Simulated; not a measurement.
## A rate constant, worked out

An elementary step of Si$_{2}$NH$_{7}$, closed shell (Si₂NH₇ ([NH2][SiH2][SiH3]) → Si₂H₄ ([SiH][SiH3]) + NH₃ (still joined by a long Si–N bond); Si–N, Si–H broken or loosened, N–H formed or tightened). The start structure is the reactant molecule, and the electronic barrier above it is 3.107 eV by CCSD(T) at an estimated basis limit (MP2 extrapolated from triple and quadruple zeta, plus CCSD(T) − MP2 in triple zeta). Computed with an electronic-structure code (basis: def2-TZVPP and def2-QZVPP); correlated methods freeze the cores. Extrapolation: Hartree–Fock as exp(−7.88 √X), correlation as X^−2.97. Harmonic wavenumbers at PBE0-D4/def2-TZVP, in cm⁻¹:

Start: 106, 132, 150, 334, 401, 424, 507, 558, 724, 826, 836, 892, 916, 920, 937, 943, 1584, 2196, 2204, 2205, 2212, 2216, 3595, 3686.

Saddle: 1588i, 83, 126, 234, 396, 427, 492, 553, 608, 654, 700, 857, 877, 927, 944, 1142, 1527, 1878, 2160, 2185, 2206, 2213, 3499, 3649.

(1) Work out the transition-state-theory rate constant at 800 K from these numbers alone (harmonic vibrations; rotation, path degeneracy and anharmonicity left out), and the Wigner tunnelling factor. Use 1 cm⁻¹ = 1.2398 × 10⁻⁴ eV and k_B = 8.617 × 10⁻⁵ eV/K.

The T1 diagnostic stays at or below 0.015. The restricted Hartree–Fock reference is unstable towards an unrestricted one at one or more of these structures.

Results:

(1) Zero-point energies, half the sums: start 29504/2 cm⁻¹ = 1.8290 eV; saddle, real modes only, 28337/2 cm⁻¹ = 1.7567 eV.
Barrier with zero-point energy: 3.107 + 1.7567 − 1.8290 = 3.0347 eV.
k_BT = 0.06894 eV, so the barrier is 44.02 k_BT.
Vibrational partition functions from the zero-point level, ln q = −Σ ln(1 − exp(−hν/k_BT)): start 9.849, saddle 9.247.
k = (k_BT/h) exp(ln q‡ − ln q) exp(−E0/k_BT), with log₁₀(k_BT/h in s⁻¹) = 13.22: log₁₀ k = 13.22 + (-0.602 − 44.02)/2.3026 = -6.16, so k ≈ 7 × 10^(-7) s⁻¹.
Wigner factor: 1 + (hν‡/k_BT)²/24 = 1 + (2.86)²/24 = 1.34. A change of 1 kcal/mol (0.043 eV) in the barrier would change k by a factor of 1.9 at this temperature.

Losses and insertions of silylenes and their heavier kin drive the gas-phase chemistry of silicon and germanium vapour deposition.

Labels in which every atom is bracketed show which atoms are joined, not bond orders.

For scale, one of the runs: CCSD(T)/def2-TZVPP, 213 basis functions, launched by `dft run in.yaml --threads 2 --pin off --events-out ev --progress --plain --max-ram 4352MiB`. Hardware: 2 CPU threads of an AMD EPYC 7R43, shared host. Wall time 46 s; peak host memory 2.8 GiB.
